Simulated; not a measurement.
We consider antiferromagnetic bcc Cr, described by PBE0 (plane waves, PAW).

Settings: plane-wave cutoff 460 eV, 10×10×10 k mesh, Fermi–Dirac smearing 0.05 eV, spin-polarised with opposed moments, scalar-relativistic PAW data made under PBE.

The cell is scaled about its equilibrium volume:

```
V (Å³/atom)  P (GPa)  direct gap at Γ (eV)  smallest gap on the k mesh (eV)
-----------  -------  --------------------  -------------------------------
13.409          5.89                 6.305                            0.522
13.762          2.73                 6.324                            0.472
14.166         -0.37                 6.345                            0.410
14.467         -2.35                 6.360                            0.360
14.820         -4.37                 6.377                            0.291
```

The fundamental gap (0.42 eV at the equilibrium volume, on the SCF mesh) lies elsewhere than Γ–Γ.

Note: real chromium is a metal with small moments, whereas the PBE0 state here has a gap, moments of about 3 μB per atom and a cell over a tenth larger than the published one, so these gaps show PBE0 failing for this metal and aren't chromium's own; the commensurate order stands in for chromium's spin-density wave; the collinear magnetic order is the start's and need not be the measured one.
